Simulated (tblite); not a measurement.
Species: C4H7S (charge -1).
SMILES with atom numbers: `[CH2:1]=[C:2]([CH3:3])[CH2:4][S-:5]` (hydrogens: H6, H7 on C1; H8, H9, H10 on C3; H11, H12 on C4)
Bond orders are those of one Lewis drawing.

Computed with GFN2-xTB (tblite), gas phase: nudged elastic band of 9 images (0 to 8), spring 0.2 eV/Å², climbing image at the end, force threshold 0.05 eV/Å. No saddle search or frequency run followed, so the top image need not be a first-order saddle, and its height can exceed the method's true barrier by a kcal/mol or more.

The band describes a rotation about C2–C4 (fully substituted alkene carbon, sp3 carbon bound to sulfur), followed by the dihedral C3–C2–C4–S5, from the optimised start (72°) to a second optimised geometry at 180°.

**Question.** Give the energy profile along the converged band.

**Answer.** 
```json
{"image": "0", "dihedral (°)": "72", "E (eV)": "0.000", "C2–C4 (Å)": "1.486", "C3···S5 (Å)": "3.25", "largest true force (eV/Å)": "0.01"}
{"image": "1", "dihedral (°)": "86", "E (eV)": "0.022", "C2–C4 (Å)": "1.485", "C3···S5 (Å)": "3.42", "largest true force (eV/Å)": "0.07"}
{"image": "2", "dihedral (°)": "100", "E (eV)": "0.073", "C2–C4 (Å)": "1.488", "C3···S5 (Å)": "3.61", "largest true force (eV/Å)": "0.09"}
{"image": "3", "dihedral (°)": "114", "E (eV)": "0.125", "C2–C4 (Å)": "1.493", "C3···S5 (Å)": "3.80", "largest true force (eV/Å)": "0.07"}
{"image": "4", "dihedral (°)": "127", "E (eV)": "0.160", "C2–C4 (Å)": "1.498", "C3···S5 (Å)": "3.95", "largest true force (eV/Å)": "0.04"}
{"image": "5", "dihedral (°)": "141", "E (eV)": "0.171", "C2–C4 (Å)": "1.501", "C3···S5 (Å)": "4.07", "largest true force (eV/Å)": "0.03"}
{"image": "6", "dihedral (°)": "155", "E (eV)": "0.162", "C2–C4 (Å)": "1.502", "C3···S5 (Å)": "4.14", "largest true force (eV/Å)": "0.04"}
{"image": "7", "dihedral (°)": "168", "E (eV)": "0.148", "C2–C4 (Å)": "1.503", "C3···S5 (Å)": "4.18", "largest true force (eV/Å)": "0.03"}
{"image": "8", "dihedral (°)": "180", "E (eV)": "0.138", "C2–C4 (Å)": "1.503", "C3···S5 (Å)": "4.19", "largest true force (eV/Å)": "0.01"}
```

Barriers of this band. The top is image 5 at 141°: 0.171 eV forward and 0.033 eV back; the end lies 0.138 eV above the start. The central bond is 0.015 Å longer at the top than at the start.

**Question.** What rate follows at 250 K for crossing this barrier forward?

**Answer.** Taking the electronic barrier for the free energy of activation (no zero-point or entropy terms, transmission 1), rate = (kT/h)·exp(−ΔE/kT) ≈ 2 × 10^9 s⁻¹, whose inverse is 5 × 10^-10 s. An error of 1 kcal/mol in the barrier changes this by a factor of 7, and the method and the loose band can each miss by that much or more.

**Question.** How would the two end points share their population at 250 K, from these energies alone?

**Answer.** exp(−ΔE/kT) with ΔE = 0.138 eV gives 0.0017 for the higher one (end) against 1 for the lower, without vibrational, rotational or degeneracy terms.

What follows is the cost of the whole band run. Hardware: Arm Neoverse V1, one thread, no GPU, shared host. Cost: 1.9 s wall, 0.18 GiB resident at most.
